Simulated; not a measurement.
What a trial cell of MgTi relaxes into

Computed with DFT PBE, scalar-relativistic, plane waves, PAW.

The start puts MgTi on the rock salt structure type (Fm-3m, No. 225), with Mg in place of Na, Ti in place of Cl, at a guessed volume.

The final relaxation ran on this input, with the default PAW datasets:

```yaml
crystal:
  lattice:
    - [0.0, 2.7601671151, 2.7601671151]
    - [2.7601671151, 0.0, 2.7601671151]
    - [2.7601671151, 2.7601671151, 0.0]
  atoms:
    - { symbol: Mg, position: [0.0, 0.0, 0.0] }
    - { symbol: Ti, position: [0.5, 0.5, 0.5] }
basis:
  ecutwfc: 420
kpoints:
  mp_grid: { grid: [18, 18, 18] }
hamiltonian:
  xc: pbe
scf:
  occupations: { method: gaussian, width: 0.1 }
output:
  forces: true
  stress: true
  eigenvalues: true
relax:
  adjacent_minimum: "off"
  f_tol: 0.01
  max_steps: 80
  cell: { stress_tol: 0.05 }
```

Launched as:

```bash
dft run input.yaml --threads 1 --pin off --max-ram 2560MiB --backend cpu --events-out ev --progress --plain --runs-dir out
```

It took 23 s on 1 thread of Intel(R) Xeon(R) Platinum 8259CL CPU @ 2.50GHz (Skylake/Cascade Lake), with other jobs on the host, peak memory 0.48 GiB.

The program printed at the end:

```
SCF converged after 4 iterations
Free energy (F): -4421.672583 eV
Harris-Foulkes:  -4421.672583 eV  (|F-HF|=2.73e-12)
Internal energy: -4421.655281 eV  (E = F + TS)
E sigma→0 (E₀):  -4421.663932 eV
Entropy (-TS):   -0.017302 eV (-8.651 meV/atom)
Fermi energy:    8.180564 eV
--- Per-component energies (eV) ---
  E_band       = -546.089582
  E_kinetic    = 345.180752
  E_local      = -2574.740920  (includes V_loc(G=0)·N_el)
  E_nonlocal   = 106.655809
  E_hartree    = 966.090989
  E_xc         = -124.535358
  E_vxc        = -156.776043  (∫ρ·V_xc dr)
  E_paw        = -1340.144024  (= ΣΔE_a)
  E_vpaw       = -198.591238  (= ΣTr[D̂ρ^β])
  E_aug_tail   = 0.000113  (compensation charges beyond the density's cutoff)
  E_ewald      = -1800.162642
  E_smearing   = -0.017302  (= −TS)
  E_closure    =  0.000000  (closes the sum)
  Σ components = -4421.672583   (vs F -4421.672583, Δ=0.00e0)
--- Forces (eV/Å), atoms counted from 1 ---
  atom   1  Mg     0.00000000     0.00000000     0.00000000
  atom   2  Ti     0.00000000     0.00000000     0.00000000
  max |Σ_I F_I| component: 2.97e-29 eV/Å
--- Stress (GPa, compression-positive) ---
        0.006923       0.000000       0.000000
        0.000000       0.006923       0.000000
        0.000000       0.000000       0.006923
  P = ⅓ Tr σ = 0.0069 GPa (0.069 kbar)
--- Relaxed structure (1 steps of the walk, 1 accepted, 1 SCFs on fresh bases) ---
  F+E_penalty+E_count = -4421.67258253 eV   max|allowed force component| = 6.179e-30 eV/Å   (the final SCF, on the basis selected at the relaxed cell)
  cell:  # Å, volume = 42.0568 Å³
    - [0.0, 2.760167, 2.760167]
    - [2.760167, 0.0, 2.760167]
    - [2.760167, 2.760167, 0.0]
  atoms:
    - { symbol: Mg, position: [0.0, 0.0, 0.0] }
    - { symbol: Ti, position: [0.5, 0.5, 0.5] }
```

Absolute energies hang on the potentials; compare differences alone.

The result has space group Fm-3m (No. 225). Mg has 6 Ti at 2.76 Å; Ti is coordinated by 6 Mg at 2.76 Å.

Against the elements it lies at 0.90 eV/atom. Formation energies are uncorrected and refer to the elements' standard structures at the same level.

The k mesh leaves about 4 meV/atom of noise in metals.

Symmetry constrained the relaxation, so the result can be a saddle point.